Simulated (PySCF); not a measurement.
Donors bound to In(H)3. Isolated molecules, 0 K electronic values unless said otherwise. One relaxed conformer stands for each flexible species; it need not be the lowest. Strings in code marks are SMILES.

The four lowest singlet excitations (Tamm–Dancoff). Computed with PBE0-D4/def2-TZVP // PBE0-D4/def2-SVP in PySCF 2.14.0. Excitations are Tamm–Dancoff values on a coarser integration grid. The basis has no diffuse functions, so Rydberg states are missing or too high.

```csv
state,energy (eV),wavelength (nm),oscillator strength
S1,4.40,282,0.029
S2,4.48,277,0.001
S3,4.90,253,0.001
S4,5.01,247,0.002
```

Q: Which member gives these states?
A. [In(H)3(pyridine)]
B. [In(H)3(NCH)]
C. `COC`
D. [In(H)3(O(CH3)2)]

A: A, [In(H)3(pyridine)]
